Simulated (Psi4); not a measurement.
Here is a job for Psi4.
```
memory 2 GB

molecule mol {
0 6
O    -0.058927    1.356331   -0.113228
C    -0.028635    0.025655    0.354399
H     0.820633    1.739215   -0.027336
H     0.140125    0.025155    1.453249
C    -1.320281   -0.614142    0.060291
C     1.147960   -0.758833   -0.272589
H     1.050980   -0.752151   -1.355337
H    -2.037394   -0.100867   -0.545019
H     2.097487   -0.301894    0.002915
H    -1.532648   -1.589913    0.446335
H     1.137967   -1.786270    0.078409
}

set {
  basis sto-3g
  reference uks
}

energy('pbe0')
print_variables()
```

**Question.** What does this run give for the number of basis functions, nuclear repulsion energy, <S^2>, dipole moment, total energy?

**Answer.** 
number of basis functions: 27
nuclear repulsion energy: 127.0763 Eh
<S^2>: 8.754
dipole moment: 0.74 D
total energy: -190.113662 Ha

These values belong to the sextet set in the input, with five unpaired electrons. It is an excited state: this radical's ground state is a doublet.
